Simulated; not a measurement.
## Cost against result

The pair of CO$_{2}$ (SMILES O=C=O, atoms 1–3) and CO (SMILES [C-]#[O+], atoms 4–5), both closed shells, in one local arrangement (a lower one may exist), relaxed at PBE0-D4/def2-TZVP:

O1  (0.315, -1.149, -1.502)
C2  (0.011, -0.033, -1.473)
O3  (-0.293, 1.083, -1.448)
C4  (-0.040, 0.132, 2.767)
O5  (0.007, -0.033, 1.656)
(Å)

Interaction energies are counterpoise-corrected; the time is that of the whole pair.

Program: an electronic-structure code. Basis: as named in each row. Cores are frozen in the correlated methods. B3LYP uses VWN-RPA correlation. Extrapolation: Hartree–Fock as exp(−7.88 √X), correlation as X^−2.97.

Times are rough, for one single point on 4 threads of a shared host (Arm Neoverse V1).

The estimate by CCSD(T) at an estimated basis limit (MP2 extrapolated from triple and quadruple zeta, plus CCSD(T) − MP2 in triple zeta) is -0.033 eV.

```json
{"method": "HF", "basis": "STO-3G", "time (s)": "under 1", "interaction energy (eV)": "-0.021", "method less estimate": "0.013"}
{"method": "PBE-D4", "basis": "STO-3G", "time (s)": "under 1", "interaction energy (eV)": "-0.033", "method less estimate": "0.001"}
{"method": "SPW92", "basis": "def2-SVP", "time (s)": "under 1", "interaction energy (eV)": "-0.038", "method less estimate": "-0.005"}
{"method": "PBE-D4", "basis": "def2-SVP", "time (s)": "under 1", "interaction energy (eV)": "-0.035", "method less estimate": "-0.002"}
{"method": "PBE0-D4", "basis": "def2-SVP", "time (s)": "under 1", "interaction energy (eV)": "-0.036", "method less estimate": "-0.003"}
{"method": "B3LYP-D4", "basis": "6-31G", "time (s)": "under 1", "interaction energy (eV)": "-0.058", "method less estimate": "-0.024"}
{"method": "PBE-D4", "basis": "def2-TZVPPD", "time (s)": "under 1", "interaction energy (eV)": "-0.037", "method less estimate": "-0.004"}
{"method": "CCSD(T)", "basis": "def2-SVP", "time (s)": "under 1", "interaction energy (eV)": "-0.016", "method less estimate": "0.017"}
{"method": "revPBE-D4", "basis": "def2-TZVPPD", "time (s)": "under 1", "interaction energy (eV)": "-0.035", "method less estimate": "-0.002"}
{"method": "BLYP-D4", "basis": "def2-TZVPPD", "time (s)": "1", "interaction energy (eV)": "-0.031", "method less estimate": "0.002"}
{"method": "wB97M-V", "basis": "def2-SVP", "time (s)": "1", "interaction energy (eV)": "-0.034", "method less estimate": "-0.001"}
{"method": "PBE0-D4", "basis": "def2-TZVPPD", "time (s)": "1", "interaction energy (eV)": "-0.036", "method less estimate": "-0.002"}
{"method": "B3LYP-D4", "basis": "def2-TZVPPD", "time (s)": "1", "interaction energy (eV)": "-0.036", "method less estimate": "-0.003"}
{"method": "HSE06-D4", "basis": "def2-TZVPPD", "time (s)": "2", "interaction energy (eV)": "-0.035", "method less estimate": "-0.002"}
{"method": "r2SCAN-D4", "basis": "def2-TZVPPD", "time (s)": "2", "interaction energy (eV)": "-0.033", "method less estimate": "0.000"}
{"method": "B2PLYP", "basis": "def2-TZVPPD", "time (s)": "2", "interaction energy (eV)": "-0.014", "method less estimate": "0.019"}
{"method": "wB97X-V", "basis": "def2-TZVPPD", "time (s)": "3", "interaction energy (eV)": "-0.035", "method less estimate": "-0.002"}
{"method": "B97M-V", "basis": "def2-TZVPPD", "time (s)": "3", "interaction energy (eV)": "-0.031", "method less estimate": "0.002"}
{"method": "wB97M-V", "basis": "def2-TZVPPD", "time (s)": "3", "interaction energy (eV)": "-0.033", "method less estimate": "0.001"}
{"method": "MP2", "basis": "def2-QZVPPD", "time (s)": "6", "interaction energy (eV)": "-0.028", "method less estimate": "0.006"}
{"method": "CCSD(T)", "basis": "def2-TZVPPD", "time (s)": "36", "interaction energy (eV)": "-0.029", "method less estimate": "0.004"}
```

T1 diagnostic: at most 0.020.
